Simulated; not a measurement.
The Cl1–H2 bond of HCl is stretched (multiplicity 1).


Cores are frozen in the correlated methods.

The values were computed with Gaussian orbitals. Values without a source in brackets are computed.

Energies above the point at 1.282 Å (the B3LYP-D3(BJ) bond length), FCI/6-31G (kcal/mol): 11.81 at 1.154 Å; 1.09 at 1.410 Å; 77.32 at 5.128 Å.

### Question
Take the last value as the depth D of a Morse curve D(1 − e^(−a(R − R₀)))², fit a and R₀ to the two near points, and test it at 1.731 and 2.244 Å.

### Answer

With D = 77.3, both near points (counted from the curve's value at 1.282 Å) are met by a = 1.95 Å⁻¹ and R₀ = 1.327 Å, so k = 2Da² = 587 kcal/(mol Å²). The curve then gives 22.3 and 52.9 kcal/mol; the level itself gives 22.5 and 56.3, so Morse is off by -0.2 and -3.4.
